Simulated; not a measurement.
System: 1T (CdI2-type) TiS2. Method: r²SCAN (plane waves, PAW).

Settings: plane-wave cutoff 600 eV, 12×12×8 k mesh (along the axes of the cell as run), Fermi–Dirac smearing 0.1 eV, finite displacements, no spin polarisation, scalar-relativistic PAW data made under PBE.

Computed at the level's own relaxed cell.

```xyz
3
Lattice="3.4248 0.0000 0.0000 -1.7124 2.9659 0.0000 0.0000 0.0000 5.9646" Properties=species:S:1:pos:R:3 pbc="T T T"
Ti     0.0000     0.0000     0.0000
S      0.0000     1.9773     1.4018
S      1.7124     0.9886     4.5628
```

Harmonic phonon frequencies (cm⁻¹; i marks an imaginary mode):

| q point | frequencies |
|---|---|
| Γ | 0 0 0 135 135 247 247 335 374 |
| M | 21 92 188 206 240 278 284 333 377 |
| A | 27 27 47 141 141 245 245 330 396 |

No imaginary mode appears at these points.

Note: the cell comes from a level without a dispersion term, which matters for the spacing of layers, chains or molecules; the cell has widely spaced layers and the level no dispersion term, so their spacing and the moduli can rest on weak binding.

The program is a quantum-chemistry and plane-wave code.
